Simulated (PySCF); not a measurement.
# Changing the system itself: Al2⁻

One physical setting of the base script is moved in each run, with the edits that it forces.

Method: method and basis as typed in the scripts; program: PySCF 2.14.0.

1 further run of the same task is left out (it didn't finish).

### 1 The starting structure

Al2⁻: 2 atoms, charge -1, spin multiplicity 2.

Bond lengths: Al1–Al2 2.365 Å.

### 2 The run that the others are compared with

Contents of input.py:

```python
from pyscf import gto, scf, cc

mol = gto.M(
    atom='Al 0 0 0; Al 0 0 2.365',
    basis='6-31g',
    charge=-1,
    spin=1,
    verbose=4,
)
mf = scf.UHF(mol)
mf.kernel()
mycc = cc.CCSD(mf, frozen=10)
mycc.kernel()
mf.dip_moment()
print('orbital energies (hartree):', [e[max(0, n-3):n+3].round(4) for e, n in zip(mf.mo_energy, mol.nelec)])
```

Command:

```bash
$ OMP_NUM_THREADS=1 python input.py
```

The log of this run is left out.

It gives: E(SCF) = -483.703229 Eh, 9 cycles, E(CCSD) − E(SCF) = -0.10003 Eh, ⟨S²⟩ = 0.753.

The bond length is a typed value, not an optimised one. The dipole of an ion depends on the origin.

### 3 PCM, ε = 78.36

Edit 1 changes solvent: none (gas phase) → PCM, ε = 78.36; step after the SCF: ccsd → analyze.

Contents of input.py:

```python
from pyscf import gto, scf, solvent

mol = gto.M(
    atom='Al 0 0 0; Al 0 0 2.365',
    basis='6-31g',
    charge=-1,
    spin=1,
    verbose=4,
)
mf = scf.UHF(mol)
mf = solvent.PCM(mf)
mf.with_solvent.eps = 78.36
mf.kernel()
mf.analyze()
print('orbital energies (hartree):', [e[max(0, n-3):n+3].round(4) for e, n in zip(mf.mo_energy, mol.nelec)])
```

Command:

```bash
$ OMP_NUM_THREADS=1 python input.py
```

The program printed:

```text
PySCF version 2.14.0

[INPUT] verbose = 4
[INPUT] num. atoms = 2
[INPUT] num. electrons = 27
[INPUT] charge = -1
[INPUT] spin (= nelec alpha-beta = 2S) = 1
[INPUT] symmetry False subgroup None
[INPUT] Mole.unit = angstrom
[INPUT] Symbol           X                Y                Z      unit          X                Y                Z       unit  Magmom
[INPUT]  1 Al     0.000000000000   0.000000000000   0.000000000000 AA    0.000000000000   0.000000000000   0.000000000000 Bohr   0.0
[INPUT]  2 Al     0.000000000000   0.000000000000   2.365000000000 AA    0.000000000000   0.000000000000   4.469202284596 Bohr   0.0

nuclear repulsion = 37.8143546069683
number of shells = 14
number of NR pGTOs = 92
number of NR cGTOs = 26
basis = 6-31g
ecp = {}

******** <class 'pyscf.solvent._attach_solvent.PCMUHF'> ********
method = PCMUHF
initial guess = minao
damping factor = 0
level_shift factor = 0
DIIS = <class 'pyscf.scf.diis.CDIIS'>
diis_start_cycle = 1
diis_space = 8
diis_damp = 0
SCF conv_tol = 1e-09
SCF conv_tol_grad = None
SCF max_cycles = 50
direct_scf = True
direct_scf_tol = 1e-13
number electrons alpha = 14  beta = 13
******** <class 'pyscf.solvent.pcm.PCM'> (In testing) ********

WARN: PCM is an experimental feature. It is still in testing.
Features and APIs may be changed in the future.

lebedev_order = 29 (302 grids per sphere)
eps = 78.36
frozen = False
Set gradient conv threshold to 3.16228e-05
PCM E_diel = -0.000674921769222555
Solvent Energy = -0.000674921769222555
init E= -483.758790974474
[... the frontier-level lines of each cycle are left out ...]

PCM E_diel = -0.0793591294451436
Solvent Energy = -0.0793591294451436
cycle= 1 E= -483.777746435461  delta_E= -0.019  |g|= 0.0391  |ddm|= 1.01
PCM E_diel = -0.0805747611129033
Solvent Energy = -0.0805747611129033
cycle= 2 E= -483.780644374055  delta_E= -0.0029  |g|= 0.013  |ddm|= 0.309
PCM E_diel = -0.0809015024303878
Solvent Energy = -0.0809015024303878
cycle= 3 E= -483.781071703568  delta_E= -0.000427  |g|= 0.00165  |ddm|= 0.172
PCM E_diel = -0.0808930123167627
Solvent Energy = -0.0808930123167627
cycle= 4 E= -483.781080259158  delta_E= -8.56e-06  |g|= 0.000517  |ddm|= 0.0224
PCM E_diel = -0.0808610056582242
Solvent Energy = -0.0808610056582242
cycle= 5 E= -483.781081290478  delta_E= -1.03e-06  |g|= 0.000179  |ddm|= 0.00908
PCM E_diel = -0.0808534954909056
Solvent Energy = -0.0808534954909056
cycle= 6 E= -483.781081429591  delta_E= -1.39e-07  |g|= 7.38e-05  |ddm|= 0.00251
PCM E_diel = -0.0808547837863578
Solvent Energy = -0.0808547837863578
cycle= 7 E= -483.781081457405  delta_E= -2.78e-08  |g|= 2.13e-05  |ddm|= 0.00062
PCM E_diel = -0.0808554453674293
Solvent Energy = -0.0808554453674293
cycle= 8 E= -483.781081459546  delta_E= -2.14e-09  |g|= 5.34e-06  |ddm|= 0.000241
PCM E_diel = -0.0808552773072297
Solvent Energy = -0.0808552773072297
cycle= 9 E= -483.781081459688  delta_E= -1.43e-10  |g|= 1.91e-06  |ddm|= 4.78e-05
PCM E_diel = -0.0808552512388816
Solvent Energy = -0.0808552512388816
Extra cycle  E= -483.781081459714  delta_E= -2.6e-11  |g|= 1.7e-06  |ddm|= 7.31e-06
converged SCF energy = -483.781081459714  <S^2> = 0.75249885  2S+1 = 2.0024973
**** SCF Summaries ****
Total Energy =                        -483.781081459714471
Nuclear Repulsion Energy =              37.814354606968287
One-electron Energy =                 -754.250367208320199
Two-electron Energy =                  232.735786392876349
Two-electron Coulomb Energy =          269.074319944031913
DFT Exchange-Correlation Energy =      -36.338533551155564
**** MO energy ****
                             alpha | beta                alpha | beta
MO #1   energy= -58.441301862037   | -58.4401377473684  occ= 1 | 1
MO #2   energy= -58.4412760255362  | -58.4401115795165  occ= 1 | 1
MO #3   energy= -4.86688572669289  | -4.86540078130122  occ= 1 | 1
MO #4   energy= -4.86664873579945  | -4.86518916040155  occ= 1 | 1
MO #5   energy= -3.17758495826173  | -3.177212590255    occ= 1 | 1
MO #6   energy= -3.17754896801087  | -3.17546729685804  occ= 1 | 1
MO #7   energy= -3.17733676932833  | -3.1728493371003   occ= 1 | 1
MO #8   energy= -3.17582152987096  | -3.17263718533886  occ= 1 | 1
MO #9   energy= -3.17344599600224  | -3.17010322709912  occ= 1 | 1
MO #10  energy= -3.1732358422802   | -3.16989387230682  occ= 1 | 1
MO #11  energy= -0.501634002627054 | -0.459701200089927 occ= 1 | 1
MO #12  energy= -0.291941416152147 | -0.270229267465969 occ= 1 | 1
MO #13  energy= -0.201598142783583 | -0.177358189501867 occ= 1 | 1
MO #14  energy= -0.189921555128763 | 0.0224826205717354 occ= 1 | 0
MO #15  energy= 0.0169648446002403 | 0.0347716940308073 occ= 0 | 0
MO #16  energy= 0.0635583539476251 | 0.0780070972930151 occ= 0 | 0
MO #17  energy= 0.0712526936551046 | 0.114542595011016  occ= 0 | 0
MO #18  energy= 0.160589137679035  | 0.165648998074338  occ= 0 | 0
MO #19  energy= 0.218007050248859  | 0.236987888916811  occ= 0 | 0
MO #20  energy= 0.295453099017544  | 0.298343678762656  occ= 0 | 0
MO #21  energy= 0.308448321435559  | 0.320834392478568  occ= 0 | 0
MO #22  energy= 0.317384045000527  | 0.341065943978791  occ= 0 | 0
MO #23  energy= 0.34327679463555   | 0.350377848718749  occ= 0 | 0
MO #24  energy= 0.372843302893094  | 0.386951235748581  occ= 0 | 0
MO #25  energy= 0.382998391837097  | 0.402086330796872  occ= 0 | 0
MO #26  energy= 0.519838946213521  | 0.527160400333647  occ= 0 | 0

To work with the spin densities directly, `use mulliken_meta_spin()` only printing them here.

 ** Mulliken spin pop alpha/beta on meta-lowdin orthogonal AOs **
 ** Mulliken Spin Density (per AO)  **
spin_pop of  0 Al 1s        0.00000
spin_pop of  0 Al 2s        0.00000
spin_pop of  0 Al 3s        0.00974
spin_pop of  0 Al 4s        0.00127
spin_pop of  0 Al 2px      -0.00000
spin_pop of  0 Al 2py       0.00000
spin_pop of  0 Al 2pz      -0.00000
spin_pop of  0 Al 3px       0.01150
spin_pop of  0 Al 3py       0.48493
spin_pop of  0 Al 3pz      -0.00986
spin_pop of  0 Al 4px      -0.00002
spin_pop of  0 Al 4py       0.00358
spin_pop of  0 Al 4pz      -0.00115
spin_pop of  1 Al 1s        0.00000
spin_pop of  1 Al 2s        0.00000
spin_pop of  1 Al 3s        0.00974
spin_pop of  1 Al 4s        0.00127
spin_pop of  1 Al 2px      -0.00000
spin_pop of  1 Al 2py       0.00000
spin_pop of  1 Al 2pz      -0.00000
spin_pop of  1 Al 3px       0.01150
spin_pop of  1 Al 3py       0.48493
spin_pop of  1 Al 3pz      -0.00986
spin_pop of  1 Al 4px      -0.00002
spin_pop of  1 Al 4py       0.00358
spin_pop of  1 Al 4pz      -0.00115
 ** Mulliken Spin Density (per atom)  **
spin density of  0 Al =      0.50000
spin density of  1 Al =      0.50000
 ** Mulliken pop alpha/beta on meta-lowdin orthogonal AOs **
 ** Mulliken pop       alpha | beta **
pop of  0 Al 1s        1.00000 | 1.00000
pop of  0 Al 2s        0.99997 | 0.99997
pop of  0 Al 3s        0.80667 | 0.79693
pop of  0 Al 4s        0.00334 | 0.00207
pop of  0 Al 2px       1.00000 | 1.00000
pop of  0 Al 2py       1.00000 | 0.99999
pop of  0 Al 2pz       0.99999 | 0.99999
pop of  0 Al 3px       0.49483 | 0.48333
pop of  0 Al 3py       0.49629 | 0.01137
pop of  0 Al 3pz       0.18938 | 0.19924
pop of  0 Al 4px       0.00517 | 0.00519
pop of  0 Al 4py       0.00371 | 0.00012
pop of  0 Al 4pz       0.00065 | 0.00180
pop of  1 Al 1s        1.00000 | 1.00000
pop of  1 Al 2s        0.99997 | 0.99997
pop of  1 Al 3s        0.80667 | 0.79693
pop of  1 Al 4s        0.00334 | 0.00207
pop of  1 Al 2px       1.00000 | 1.00000
pop of  1 Al 2py       1.00000 | 0.99999
pop of  1 Al 2pz       0.99999 | 0.99999
pop of  1 Al 3px       0.49483 | 0.48333
pop of  1 Al 3py       0.49629 | 0.01137
pop of  1 Al 3pz       0.18938 | 0.19924
pop of  1 Al 4px       0.00517 | 0.00519
pop of  1 Al 4py       0.00371 | 0.00012
pop of  1 Al 4pz       0.00065 | 0.00180
In total            14.00000 | 13.00000
 ** Mulliken atomic charges   ( Nelec_alpha | Nelec_beta ) **
charge of  0Al =     -0.50000  (     7.00000      6.50000 )
charge of  1Al =     -0.50000  (     7.00000      6.50000 )

WARN: System has nonzero charge -1; the dipole moment is origin-dependent.
Location of origin: [0. 0. 0.]

Dipole moment(X, Y, Z, Debye):  0.00000, -0.00000, -5.67979
orbital energies (hartree): [array([-0.2919, -0.2016, -0.1899,  0.017 ,  0.0636,  0.0713]), array([-0.4597, -0.2702, -0.1774,  0.0225,  0.0348,  0.078 ])]
```

Wall time 1.4 s (1 thread of Intel Xeon Gold 6455B, shared host).

This run: E(SCF) = -483.781081 Eh (-2.1185 eV from the base), 9 cycles, ⟨S²⟩ = 0.752.

### 4 Electric field 0.001 a.u.

Edit 2 changes electric field: none → 0.001 a.u.

input.py, as its differences from that of step 2:

```diff
@@ -10,2 +10,7 @@
 mf = scf.UHF(mol)
+field = 0.001  # electric field along z, atomic units
+h = mf.get_hcore() + field*mol.intor('int1e_r')[2]
+mf.get_hcore = lambda *args: h
+e_nuc = mol.energy_nuc() - field*mol.atom_charges() @ mol.atom_coords()[:, 2]
+mf.energy_nuc = lambda *args: e_nuc
 mf.kernel()
```

Command:

```bash
$ OMP_NUM_THREADS=1 python input.py
```

The program printed:

```text
PySCF version 2.14.0

[INPUT] verbose = 4
[INPUT] num. atoms = 2
[INPUT] num. electrons = 27
[INPUT] charge = -1
[INPUT] spin (= nelec alpha-beta = 2S) = 1
[INPUT] symmetry False subgroup None
[INPUT] Mole.unit = angstrom
[INPUT] Symbol           X                Y                Z      unit          X                Y                Z       unit  Magmom
[INPUT]  1 Al     0.000000000000   0.000000000000   0.000000000000 AA    0.000000000000   0.000000000000   0.000000000000 Bohr   0.0
[INPUT]  2 Al     0.000000000000   0.000000000000   2.365000000000 AA    0.000000000000   0.000000000000   4.469202284596 Bohr   0.0

nuclear repulsion = 37.8143546069683
number of shells = 14
number of NR pGTOs = 92
number of NR cGTOs = 26
basis = 6-31g
ecp = {}

******** <class 'pyscf.scf.uhf.UHF'> ********
method = UHF
initial guess = minao
damping factor = 0
level_shift factor = 0
DIIS = <class 'pyscf.scf.diis.CDIIS'>
diis_start_cycle = 1
diis_space = 8
diis_damp = 0
SCF conv_tol = 1e-09
SCF conv_tol_grad = None
SCF max_cycles = 50
direct_scf = True
direct_scf_tol = 1e-13
number electrons alpha = 14  beta = 13
Set gradient conv threshold to 3.16228e-05
init E= -483.758119057623
[... the frontier-level lines of each cycle are left out ...]

cycle= 1 E= -483.695691692442  delta_E= 0.0624  |g|= 0.0489  |ddm|= 1.01
cycle= 2 E= -483.700390843108  delta_E= -0.0047  |g|= 0.0172  |ddm|= 0.285
cycle= 3 E= -483.700913907263  delta_E= -0.000523  |g|= 0.0093  |ddm|= 0.108
cycle= 4 E= -483.70108005383  delta_E= -0.000166  |g|= 0.00268  |ddm|= 0.049
cycle= 5 E= -483.701098167695  delta_E= -1.81e-05  |g|= 0.000607  |ddm|= 0.0235
cycle= 6 E= -483.701100113395  delta_E= -1.95e-06  |g|= 0.000399  |ddm|= 0.00717
cycle= 7 E= -483.701101770371  delta_E= -1.66e-06  |g|= 0.00038  |ddm|= 0.00407
cycle= 8 E= -483.701101282293  delta_E= 4.88e-07  |g|= 0.000361  |ddm|= 0.000781
cycle= 9 E= -483.701098924873  delta_E= 2.36e-06  |g|= 0.000162  |ddm|= 0.0065
cycle= 10 E= -483.701098857814  delta_E= 6.71e-08  |g|= 9.15e-05  |ddm|= 0.00201
cycle= 11 E= -483.701098927778  delta_E= -7e-08  |g|= 8.19e-05  |ddm|= 0.000663
cycle= 12 E= -483.701098972917  delta_E= -4.51e-08  |g|= 8.3e-05  |ddm|= 0.000341
cycle= 13 E= -483.701098865263  delta_E= 1.08e-07  |g|= 7.85e-05  |ddm|= 0.000827
cycle= 14 E= -483.701098510486  delta_E= 3.55e-07  |g|= 6.18e-05  |ddm|= 0.00338
cycle= 15 E= -483.701098338487  delta_E= 1.72e-07  |g|= 4.87e-05  |ddm|= 0.00255
cycle= 16 E= -483.701098279268  delta_E= 5.92e-08  |g|= 3.55e-05  |ddm|= 0.0019
cycle= 17 E= -483.701098276278  delta_E= 2.99e-09  |g|= 2.13e-05  |ddm|= 0.00135
cycle= 18 E= -483.701098283221  delta_E= -6.94e-09  |g|= 1.45e-05  |ddm|= 0.000577
cycle= 19 E= -483.701098286075  delta_E= -2.85e-09  |g|= 1.45e-05  |ddm|= 0.000133
cycle= 20 E= -483.701098285857  delta_E= 2.18e-10  |g|= 1.43e-05  |ddm|= 1.08e-05
Extra cycle  E= -483.701098287329  delta_E= -1.47e-09  |g|= 1.54e-05  |ddm|= 5.82e-05
converged SCF energy = -483.701098287329  <S^2> = 0.75324562  2S+1 = 2.003243

******** <class 'pyscf.cc.uccsd.UCCSD'> ********
CC2 = 0
CCSD nocc = (np.int64(4), np.int64(3)), nmo = (16, 16)
frozen orbitals 10
max_cycle = 50
direct = 0
conv_tol = 1e-07
conv_tol_normt = 1e-06
diis_space = 6
diis_start_cycle = 0
diis_start_energy_diff = 1e+09
Init t2, MP2 energy = -0.0803492754675488
Init E_corr(UCCSD) = -0.0803492763988143
cycle = 1  E_corr(UCCSD) = -0.0907120591394009  dE = -0.0103627827  norm(t1,t2) = 0.0918912
cycle = 2  E_corr(UCCSD) = -0.0956432143898858  dE = -0.00493115525  norm(t1,t2) = 0.041854
cycle = 3  E_corr(UCCSD) = -0.099298090026465  dE = -0.00365487564  norm(t1,t2) = 0.0262652
cycle = 4  E_corr(UCCSD) = -0.100063687586646  dE = -0.00076559756  norm(t1,t2) = 0.00948733
cycle = 5  E_corr(UCCSD) = -0.100002665872476  dE = 6.10217142e-05  norm(t1,t2) = 0.00399271
cycle = 6  E_corr(UCCSD) = -0.100030116653127  dE = -2.74507807e-05  norm(t1,t2) = 0.00151097
cycle = 7  E_corr(UCCSD) = -0.100012128246076  dE = 1.79884071e-05  norm(t1,t2) = 0.000939568
cycle = 8  E_corr(UCCSD) = -0.100020425161035  dE = -8.29691496e-06  norm(t1,t2) = 0.000454948
cycle = 9  E_corr(UCCSD) = -0.100022595849258  dE = -2.17068822e-06  norm(t1,t2) = 0.000167567
cycle = 10  E_corr(UCCSD) = -0.100021988506139  dE = 6.07343119e-07  norm(t1,t2) = 7.11305e-05
cycle = 11  E_corr(UCCSD) = -0.100020164294542  dE = 1.8242116e-06  norm(t1,t2) = 2.85102e-05
cycle = 12  E_corr(UCCSD) = -0.100019716186301  dE = 4.48108241e-07  norm(t1,t2) = 1.19261e-05
cycle = 13  E_corr(UCCSD) = -0.1000199904911  dE = -2.74304799e-07  norm(t1,t2) = 6.89155e-06
cycle = 14  E_corr(UCCSD) = -0.100020102308698  dE = -1.11817598e-07  norm(t1,t2) = 2.68065e-06
cycle = 15  E_corr(UCCSD) = -0.100020131294126  dE = -2.89854284e-08  norm(t1,t2) = 9.3323e-07
UCCSD converged
E(UCCSD) = -483.8011184186235  E_corr = -0.1000201312941261

WARN: System has nonzero charge -1; the dipole moment is origin-dependent.
Location of origin: [0. 0. 0.]

Dipole moment(X, Y, Z, Debye):  0.00000,  0.00000, -5.14976
orbital energies (hartree): [array([-0.1375, -0.0437, -0.0221,  0.1578,  0.2093,  0.2257]), array([-0.295 , -0.1174, -0.0093,  0.1629,  0.1894,  0.2323])]
```

It took 0.68 s on 1 thread of Intel Xeon Gold 6455B, shared host.

Outcome: E(SCF) = -483.701098 Eh, E(CCSD) − E(SCF) = -0.10002 Eh, ⟨S²⟩ = 0.753.

(Continued in part 2 of 2.)
